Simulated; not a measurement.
`N#CC(O)S` + `OCF` → `N#COCF` + `OCS`  (substitution at a C–C bond)

Computed with an electronic-structure code on PBE0-D4/def2-TZVP structures; ΔE is electronic, products minus reactants. CCSD(T)/CBS adds triple-zeta CCSD(T) − MP2 to the extrapolated MP2 energy (def2 sets, frozen cores). This one scheme is used for every species. DFT in def2-TZVPP. Each species was taken in one conformer, which may not be the lowest.

CCSD(T)/CBS gives +82.1 kJ/mol.

(1) Another level gave +73.5 kJ/mol. Which?
A. HF/def2-TZVPP
B. r2SCAN-D4/def2-TZVPP
C. MP2/def2-TZVPP
D. ωB97M-V/def2-TZVPP

Largest T1 diagnostic among the species: 0.014.

Answers

(1) B. r2SCAN-D4 73.5, ωB97M-V 78.1, HF/def2-TZVPP 68.1, MP2/def2-TZVPP 85.3 kJ/mol.

In def2-TZVPP, CCSD(T) changes the Hartree–Fock value by +12.6 kJ/mol (the triples alone add +1.1 kJ/mol) and MP2 changes it by +17.2 kJ/mol. The D4 term adds +3.1 kJ/mol with B3LYP and +1.7 kJ/mol with PBE0; it sums over pairs of atoms, weighted by their polarisabilities, and B3LYP, whose exchange is more repulsive, gets the larger term.

B3LYP here is the variant with VWN-RPA as its local correlation; programs differ in this.

CCSD(T)/CBS has its own doubt, a few kJ/mol and more with outer-core shells, so smaller differences from it don't rank the levels.

Wall times of runs on species here (6 to 8 atoms): PBE0-D4/def2-TZVPP single point (4 runs), 0.9 to 3.8 s each; PBE0-D4/def2-TZVP vibrational analysis (3 runs), 24 s to 2.4 min each. They ran on 2 threads of various AMD EPYC, Arm Neoverse and Intel Xeon processors (where recorded). Some hosts were shared with other jobs. The program was a development build.
